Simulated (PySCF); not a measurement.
Compound: C4H11N.
Atom-mapped SMILES: `[CH3:1][CH2:2][CH2:3][CH2:4][NH2:5]` (hydrogens: H6, H7, H8 on C1; H9, H10 on C2; H11, H12 on C3; H13, H14 on C4; H15, H16 on N5)

Computed geometry: GFN2-xTB, gas phase.

(1) What internal coordinates does the optimisation give?

Answers

(1) 
```tsv
bond	length (Å)
C1–C2	1.524
C2–C3	1.528
C3–C4	1.537
C4–N5	1.451
C1–H6, C1–H7, C1–H8	1.088
C2–H9, C2–H10	1.093
C3–H11, C3–H12	1.093
C4–H13, C4–H14	1.094
N5–H15, N5–H16	1.015
```

Bonds in one row agree within 0.01 Å and their mean is given. A selection of angles:
```tsv
angle	degrees
C2–C1–H6	110.6
H6–C1–H7	108.2
C1–C2–C3	111.7
C1–C2–H9	108.9
C3–C2–H9	109.8
H9–C2–H10	107.7
C2–C3–C4	113.0
C2–C3–H11	109.1
C4–C3–H11	108.5
C4–C3–H12	109.1
H11–C3–H12	107.7
C3–C4–N5	115.7
C3–C4–H13	109.0
N5–C4–H13	107.1
H13–C4–H14	107.9
C4–N5–H15	110.4
H15–N5–H16	107.7
```

Dihedral angles: C1–C2–C3–C4 177° (antiperiplanar); C2–C3–C4–N5 66° (synclinal). The mirror-image conformer, all signs reversed, is as good.

Of the pairs four or more bonds apart, H9···H15 is among the closest relative to their van der Waals radii: 2.29 Å, 96 % of the sum of Bondi's values. N5 (primary amine nitrogen) is pyramidal (angles 110.4°, 110.1° and 107.7°, sum 328.2°, 0.38 Å off the plane of its three neighbours).

Point group: C1 (no symmetry element, even within 0.4 Å). No frequency check. The numbers are those of one conformer (C1–C2–C3–C4 177°, C2–C3–C4–N5 66°, C3–C4–N5–H -63° and 56°).

Run time: the B3LYP/pcJ-1 indirect spin-spin coupling run behind this (16 atoms in its input) needed 76 s (wall time) on one thread (processor not recorded).
